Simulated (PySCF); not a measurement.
Molecule: SMILES N#CC1CC1, C4H5N.

Bonds (- single, = double, # triple, : aromatic): N1#C2 1.159 Å, C2-C3 1.438 Å, C3-C4 1.512 Å, C4-C5 1.489 Å, C5-C3 1.511 Å. C3 carries H6; C4 carries H7, H8; C5 carries H9, H10. H7, H9 are cis to C2 on the ring; H8, H10 are trans to C2 on the ring.

Geometry PBE0-D3(BJ)/def2-SVP throughout; GIAO in PySCF 2.14, gas phase, one conformer, non-relativistic; equivalent atoms averaged; functional PBE0.

Q: How do the absolute shieldings σ depend on the basis set? (ppm; last column core-seconds on shared hosts with different chips, so compare them loosely)

A: 
```tsv
basis set	functions	N1	C2	C4/C5	C3	H6	H7/H9	H8/H10	core-s
STO-3G	30	72.8	141.0	217.3	222.5	31.26	31.28	31.43	3.1
6-31G	55	4.0	80.0	189.6	199.2	31.32	31.42	31.50	6
pcSseg-0	55	-37.4	55.5	183.3	193.5	31.78	31.67	31.69	3.4
6-31G*	80	8.6	82.9	185.2	195.3	30.96	30.96	31.09	8
def2-SVP	95	-1.4	78.2	185.5	196.7	30.59	30.63	30.74	9.2
cc-pVDZ	95	3.8	80.3	187.5	196.5	30.45	30.50	30.63	5.6
pcSseg-1	110	-30.2	57.6	175.2	186.6	30.30	30.37	30.44	6.9
aug-cc-pVDZ	160	6.9	76.1	186.3	196.4	30.23	30.42	30.55	12
6-311+G(2d,p)	165	-16.9	60.7	177.8	188.4	30.42	30.59	30.75	20
def2-TZVP	185	-19.9	60.3	178.1	188.6	30.38	30.53	30.69	25
cc-pVTZ	220	-18.3	62.2	178.5	189.0	30.20	30.36	30.50	17
IGLO-III	225	-25.8	54.9	174.9	185.8	30.25	30.43	30.58	18
pcSseg-2	250	-28.5	54.1	174.8	185.9	30.12	30.29	30.43	38
```

Q: Which nucleus moves most, in ppm?

A: N1 (nitrile nitrogen): from -37.4 ppm with pcSseg-0 to 72.8 ppm with STO-3G. The smallest spread is 1.27 ppm, at H8/H10. Proton shifts span only some 12 ppm, so a few tenths of a ppm matter as much there as several ppm in carbon.

Q: Taking the largest basis, pcSseg-2 (250 functions), as the yardstick, rank the others by their worst heavy-atom deviation.

A: IGLO-III 2.7 ppm (225 functions), pcSseg-1 3.6 ppm (110 functions), def2-TZVP 8.6 ppm (185 functions), pcSseg-0 9.0 ppm (55 functions), cc-pVTZ 10.1 ppm (220 functions), 6-311+G(2d,p) 11.6 ppm (165 functions), def2-SVP 27.1 ppm (95 functions), cc-pVDZ 32.2 ppm (95 functions), 6-31G 32.5 ppm (55 functions), aug-cc-pVDZ 35.4 ppm (160 functions), 6-31G* 37.1 ppm (80 functions), STO-3G 101.3 ppm (30 functions).

A small basis that lands close on one nucleus may do so by chance; judge by the trend and by all nuclei.

Hardware for the timed runs behind this: one thread of various AMD EPYC and Arm Neoverse processors (where recorded). Some machines were shared with other jobs.
